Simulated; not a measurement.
`F/C=C/C(F)F` + H₂ → `F/C=C\CF` + H–F at 298.15 K and 1 bar (hydrogenolysis of a C–F bond).

Gas-phase electronic energies from the program, PBE0-D4/def2-TZVP geometries. CCSD(T)/CBS is the MP2 limit (def2-TZVPP, def2-QZVPP) plus CCSD(T) − MP2 in def2-TZVPP, frozen cores. This one scheme is used for every species. Double bonds are as drawn, so ΔE can hold a change between cis and trans. Each species was taken in one conformer, which may not be the lowest.

```tsv
species	CCSD(T)/CBS energy (Eh)	H − E (kJ/mol)	S (J/(mol·K))
`F/C=C/C(F)F`	-415.29931	171.0	323.2
H₂	-1.17544	35.1	130.4
`F/C=C\CF`	-316.10621	189.7	308.9
H–F	-100.39570	33.5	173.6
```

H − E and S are ideal-gas, rigid-rotor, harmonic terms from PBE0-D4/def2-TZVP, for one conformer and one mirror image of each species. For small species the MP2-based limit differs from directly extrapolated CCSD(T) by up to some mEh (0.8 for H₂); such offsets cancel only in part. 1 Eh = 2625.50 kJ/mol, R = 8.31446 J/(mol·K).

Question: By hand: ΔE, ΔH, ΔS and ΔG.

Answer: ΔE = (-316.10621) + (-100.39570) − (-415.29931) − (-1.17544) = -0.02716 Eh = -71.3 kJ/mol. Δ(H − E) = 189.7 + 33.5 − 171.0 − 35.1 = 17.1, so ΔH = -54.2 kJ/mol. ΔS = 308.9 + 173.6 − 323.2 − 130.4 = 28.9 J/(mol·K). ΔG = -54.2 − 298.15 × (28.9)/1000 = -62.8 kJ/mol.

Question: By hand: the equilibrium constant, and the temperature at which ΔG would vanish if ΔH and ΔS stayed fixed.

Answer: log₁₀ K = −ΔG/(RT ln 10) = 11.0. ΔH and −TΔS have one sign here, so there is no such temperature.

ΔH outweighs TΔS. A doubt of 5 kJ/mol in ΔE shifts log₁₀ K by 0.9 here. Other conformers and mirror images would add mixing entropy, several J/(mol·K) or more a flexible species. These are equilibria of isolated gas molecules and say nothing of rates. Largest T1 diagnostic: 0.012 (customary marks: 0.02 for closed shells, 0.045 for open ones).

Wall times of runs on species here (2 to 9 atoms): CCSD(T)/def2-QZVPP single point (2 runs), 0.15 to 0.75 s each on 2 threads; PBE0-D4/def2-TZVP relaxation (4 runs), 0.15 to 64 s each on 2 to 4 threads; MP2/def2-QZVPP single point (2 runs), 13 to 33 s each on 2 to 4 threads; CCSD(T)/def2-TZVPP single point (4 runs), 0.1 s to 2.4 min each on 2 to 4 threads. The processor was Arm Neoverse V2 (where recorded). Some hosts were shared, and the program was a development build.
